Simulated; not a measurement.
Input file for the program: R-RI-MP2/cc-pVQZ on C4H6 (SMILES C=CC=C), a point of a torsion scan. Files ending in .json are basis or fitting sets from the Basis Set Exchange.

Input:
```yaml
crystal:
  periodic: [false, false, false]
  atoms:
    - {symbol: C, position_ang: [1.32601170, 1.10532391, 0.68806547]}
    - {symbol: C, position_ang: [0.51253641, 0.07414843, 0.50787490]}
    - {symbol: C, position_ang: [-0.48118219, -0.01984180, -0.55445096]}
    - {symbol: C, position_ang: [-0.28950022, 0.38570096, -1.80197592]}
    - {symbol: H, position_ang: [1.30881921, 1.95789093, 0.02975174]}
    - {symbol: H, position_ang: [2.03710505, 1.13680341, 1.49586693]}
    - {symbol: H, position_ang: [0.51934766, -0.74940121, 1.21179184]}
    - {symbol: H, position_ang: [-1.40764085, -0.51087917, -0.28179447]}
    - {symbol: H, position_ang: [-1.04938751, 0.28454124, -2.55796927]}
    - {symbol: H, position_ang: [0.63904269, 0.83579416, -2.11142318]}
basis:
  gaussian:
    orbitals: cc-pVQZ
    fitting: {mean_field: def2-universal-JKFIT, correlation: cc-pVQZ-RIFIT.json}
magnetization: {spin_polarized: false}
correlation: {method: mp2, electrons: outside_noble_gas}
scf: {lower_state_search: off}
```

The log:

```
WARN dft: RAYON_NUM_THREADS=2 ignored (pool sized by the plan → 2); use --threads N
Functional definition: HF
these checks for a lower state are left out or cut short: stability, starts, cluster_reference, orbital_swaps, neighbouring_geometries, increment
integrals: 0.53 GiB planned
408 factors; integrals over basis functions are off by at most 3.7e0 eV
mean field: 0.86 GiB planned
mean field evaluation 1: about -4214.2439 eV, gradient 3.3e1 eV
mean field evaluation 2: about -4216.8934 eV, gradient 1.2e1 eV
mean field evaluation 4: about -4217.2886 eV, gradient 5.8e-1 eV
mean field -4217.28964935 eV, -154.9825360321 hartree, gradient 2.3e-6 eV, S^2 0.000000; 0 other end points of the search recorded, 0 dependent functions left out
4 core orbitals not correlated
858 factors; their error is unknown
reference -4217.28964935 eV, -154.9825360321 hartree; 11, 11 occupied and 385, 385 virtual orbitals, 858 factors
second order -18.77977834 eV of doubles, -0.00000000 eV of singles
Total energy: -4236.06942769 eV, -155.6726801565 hartree
Checks for a lower state left out: stability, starts, cluster_reference, orbital_swaps, neighbouring_geometries, increment
```

The calculation finished and met its thresholds.

Cost: around 5 core-seconds (rough).
